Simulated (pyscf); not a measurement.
HO–Zn–Cl + H₂S -> HS–O–Zn–Cl + hydrogen (H₂), a four-centre exchange (singlet surface; H–O, H–S broken, O–S, H–H formed). Structures and frequencies: ωB97X-D3(BJ)/def2-SVP in PySCF. Energies in eV from the separated reactants.

Small-basis levels: PySCF, no dispersion term, spherical d functions. AM1 to PM7: differences of heats of formation from MOPAC, which are fitted to 298 K values and so differ in kind from electronic energies by zero-point and thermal terms. GFN2-xTB: tblite. Cost: rough CPU time at the saddle relative to B3LYP/6-31G*+LANL2DZ, from one job on a shared machine.

```json
[
 {"level": "HF/6-31G*+LANL2DZ", "barrier": "5.13", "reaction energy": "+1.66", "cost": "0.1"},
 {"level": "SVWN5/6-31G*+LANL2DZ", "barrier": "2.54", "reaction energy": "+1.35", "cost": "1"},
 {"level": "BP86/6-31G*+LANL2DZ", "barrier": "3.16", "reaction energy": "+1.32", "cost": "2"},
 {"level": "B3LYP/STO-3G", "barrier": "5.84", "reaction energy": "+0.67", "cost": "–"},
 {"level": "B3LYP/LANL2DZ", "barrier": "4.57", "reaction energy": "+1.89", "cost": "0.6"},
 {"level": "M06-2X/6-31G*+LANL2DZ", "barrier": "3.65", "reaction energy": "+1.34", "cost": "2"},
 {"level": "B3LYP/6-311+G**+LANL2DZ", "barrier": "3.82", "reaction energy": "+1.75", "cost": "1"},
 {"level": "B3LYP/def2-SVP", "barrier": "3.65", "reaction energy": "+1.56", "cost": "0.8"},
  {"level": "GFN2-xTB", "barrier": "2.30", "reaction energy": "+1.31", "cost": "–"},
  {"level": "AM1", "barrier": "2.72", "reaction energy": "+0.65", "cost": "–"},
  {"level": "PM3", "barrier": "2.63", "reaction energy": "-0.21", "cost": "–"},
  {"level": "PM6", "barrier": "2.62", "reaction energy": "-0.21", "cost": "–"},
 {"level": "ωB97M-D3(BJ)/def2-TZVP", "barrier": "3.77", "reaction energy": "+1.57", "cost": "–"}
]
```

Against the last row the barrier runs from -1.47 (GFN2-xTB) to +2.07 eV (B3LYP/STO-3G). ωB97M-D3(BJ)/def2-TZVP has limits of its own. On the reactant side the descent ends in an adduct with a S–Zn contact (not fully relaxed), 0.45 eV under the separated species and 4.21 eV under the saddle at ωB97X-D3(BJ)/def2-TZVP. The same reactants have a lower exit, to H₂O + HS–Zn–Cl (barrier -0.18 eV at ωB97M-D3(BJ)/def2-TZVP, against +3.77 eV here). One saddle was located; it need not be the lowest between these sides. In the def2 sets elements up to Kr have no core potential.
